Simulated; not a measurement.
Reaction: H4SiO (hydroxysilane, SMILES O[SiH3]) → SiH3 (SMILES [SiH3], doublet) + HO (SMILES [OH], doublet) (the O-Si bond breaks)
Each species at its own B3LYP-D3(BJ)/def2-TZVP minimum.

Property: bond dissociation energy (enthalpy at 298 K, B3LYP-D3(BJ) rigid-rotor harmonic-oscillator terms), in kcal/mol. UHF or UKS for unpaired electrons; spin-orbit terms are left out. CBS(X,Y): correlation extrapolated as X^-3, Hartree-Fock from the larger set (Q,5: extrapolated as (X+1)exp(-9√X)). A bracket is a step between two methods taken in the basis named. The functionals are non-relativistic, so their misses hold any scalar relativity. Double hybrids freeze cores in their MP2 part. '+ core + X2C': CCSD(T) terms for core correlation (cc-pwCVTZ, 1s frozen past Ne) and scalar relativity (cc-pVTZ-DK).

CCSD(T)/CBS(cc-pV(Q+d)Z,cc-pV(5+d)Z) + [CCSDT(Q) - CCSD(T)]/cc-pV(T+d)Z + core + X2C gives 124.1 kcal/mol.

Task: What does PBE/def2-TZVPD give here, and how do the other levels compare?

Result: PBE gives 118.4 kcal/mol, 5.7 kcal/mol below it. Differences of the others: B3LYP/def2-TZVPD -7.1; PBE0/def2-TZVPD -7.4; B2PLYP/def2-TZVPD -3.8; CCSD(T)/CBS(cc-pV(Q+d)Z,cc-pV(5+d)Z) + core + X2C 0.2 kcal/mol. Nearer than PBE: B2PLYP/def2-TZVPD, CCSD(T)/CBS(cc-pV(Q+d)Z,cc-pV(5+d)Z) + core + X2C.
